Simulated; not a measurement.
Start from `CCCC=O` and change one atom or group to get `CCCF`.

PBE0-D4/def2-TZVP geometries, multiplicity 1. Each molecule was computed in one conformer, which needn't be the lowest.

| property | `CCCC=O` |
| --- | --- |
| LUMO energy (PBE0/def2-TZVPP) / eV | -0.59 |
| HOMO–LUMO gap (PBE0/def2-TZVPP) / eV | 6.80 |
| HOMO energy (ωB97M-V/def2-TZVPP) / eV | -9.80 |
| HOMO energy (PBE/def2-TZVPP) / eV | -5.81 |
| size of the dipole moment (B3LYP/def2-TZVPP) / D | 2.61 |
| HOMO–LUMO gap (B3LYP/def2-TZVPP) / eV | 6.29 |

**Question.** Give the same properties after the change, and the shifts. (Estimate.)

**Answer.** The program gave:
| property | `CCCF` | shift |
| --- | --- | --- |
| LUMO energy (PBE0/def2-TZVPP) / eV | 1.32 | 1.91 |
| HOMO–LUMO gap (PBE0/def2-TZVPP) / eV | 10.58 | 3.78 |
| HOMO energy (ωB97M-V/def2-TZVPP) / eV | -11.65 | -1.85 |
| HOMO energy (PBE/def2-TZVPP) / eV | -7.60 | -1.79 |
| size of the dipole moment (B3LYP/def2-TZVPP) / D | 1.81 | -0.80 |
| HOMO–LUMO gap (B3LYP/def2-TZVPP) / eV | 10.01 | 3.72 |

With PBE0 the HOMO falls by 1.87 eV and the LUMO rises by 1.91 eV, so the gap widens by about 3.78 eV. PBE moves the HOMO by -1.79 eV and ωB97M-V by -1.85 eV. Dipoles are sizes alone; their direction can turn.

B3LYP here is the variant with VWN-RPA as its local correlation; programs differ in this.

Positive LUMOs are unbound, so they and the gaps depend on the basis.

Wall times of runs on species here (11 to 13 atoms): PBE0-D4/def2-TZVPP single point (2 runs), 1.7 to 2.1 s each; B97M-V/def2-TZVPP single point, 4 s; wB97M-V/def2-TZVPP single point (2 runs), 4.8 to 7.5 s each; PBE0-D4/def2-TZVP relaxation (2 runs), 10 to 22 s each; PBE0-D4/def2-TZVP vibrational analysis, 71 s. They ran on 4 threads of Intel Xeon Platinum 8175M or Intel Xeon at 2.8 GHz. The hosts were shared, and the program was a development build.
